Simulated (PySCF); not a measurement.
**Basis set benchmark on one molecule**

Molecule: SMILES FCc1ccccc1, C7H7F.

Molfile (atoms numbered from 1):
```
C7H7F
     RDKit          3D

 15 15  0  0  0  0  0  0  0  0999 V2000
    2.6917   -1.1481    0.4719 F   0  0  0  0  0  0  0  0  0  0  0  0
    2.1988    0.1157    0.2873 C   0  0  0  0  0  0  0  0  0  0  0  0
    0.7087    0.1087    0.0910 C   0  0  0  0  0  0  0  0  0  0  0  0
    0.0242    1.3114   -0.1141 C   0  0  0  0  0  0  0  0  0  0  0  0
   -1.3557    1.3135   -0.2969 C   0  0  0  0  0  0  0  0  0  0  0  0
   -2.0676    0.1132   -0.2766 C   0  0  0  0  0  0  0  0  0  0  0  0
   -1.3890   -1.0857   -0.0725 C   0  0  0  0  0  0  0  0  0  0  0  0
   -0.0062   -1.0889    0.1107 C   0  0  0  0  0  0  0  0  0  0  0  0
    2.6978    0.5601   -0.5924 H   0  0  0  0  0  0  0  0  0  0  0  0
    2.4651    0.7267    1.1682 H   0  0  0  0  0  0  0  0  0  0  0  0
    0.5749    2.2570   -0.1312 H   0  0  0  0  0  0  0  0  0  0  0  0
   -1.8805    2.2585   -0.4562 H   0  0  0  0  0  0  0  0  0  0  0  0
   -3.1505    0.1152   -0.4202 H   0  0  0  0  0  0  0  0  0  0  0  0
   -1.9388   -2.0299   -0.0554 H   0  0  0  0  0  0  0  0  0  0  0  0
    0.5329   -2.0237    0.2711 H   0  0  0  0  0  0  0  0  0  0  0  0
  1  2  1  0
  2  3  1  0
  3  4  2  0
  4  5  1  0
  5  6  2  0
  6  7  1  0
  7  8  2  0
  8  3  1  0
  2  9  1  0
  2 10  1  0
  4 11  1  0
  5 12  1  0
  6 13  1  0
  7 14  1  0
  8 15  1  0
M  END
```

Geometry PBE0-D3(BJ)/def2-SVP throughout; GIAO in PySCF, gas phase, one conformer, non-relativistic; equivalent atoms averaged; functional PBE0.

Reference values (estimated from measurements, as parent shift plus tabulated substituent increments; solution, not stated per compound (mostly CDCl3 or CCl4); Pretsch, Buehlmann, Badertscher, Structure Determination of Organic Compounds, 4th ed. (2009)): δ(C4/C8) = 127.8 ppm, δ(C5/C7) = 128.9 ppm, δ(C6) = 129.0 ppm. Computed shifts are taken against TMS, calculated as an isolated molecule at each level.

Q: How do the basis sets STO-3G, pcSseg-0, 6-31G, 6-31G*, cc-pVDZ, def2-SVP, pcSseg-1, aug-cc-pVDZ, 6-311+G(2d,p), def2-TZVP perform against the reference? Times are CPU seconds on shared hosts with different chips, so compare them loosely.

A: 
```tsv
basis set	functions	C4/C8	C5/C7	C6	mean abs. error C	core-s
STO-3G	47	109.0	110.7	110.1	18.6	7.7
pcSseg-0	86	133.5	138.8	137.4	8.0	7.8
6-31G	86	119.3	124.8	123.2	6.1	15
6-31G*	126	117.2	122.5	120.8	8.4	23
cc-pVDZ	147	122.4	128.3	126.3	2.9	17
def2-SVP	147	121.3	126.6	124.8	4.3	16
pcSseg-1	171	127.6	134.1	132.3	2.9	20
aug-cc-pVDZ	247	121.3	127.2	125.5	3.9	36
6-311+G(2d,p)	258	125.7	132.2	130.3	2.2	64
def2-TZVP	290	127.3	133.6	131.7	2.6	47
```

For $^{13}$C the closest is 6-311+G(2d,p) (2.2 ppm) and the furthest STO-3G (18.6 ppm). Where a smaller basis beats a larger one, errors probably cancel. One molecule is a small sample, and vibrational and solvent effects are absent from the calculation.

A small basis that lands close on one nucleus may do so by chance; judge by the trend and by all nuclei.
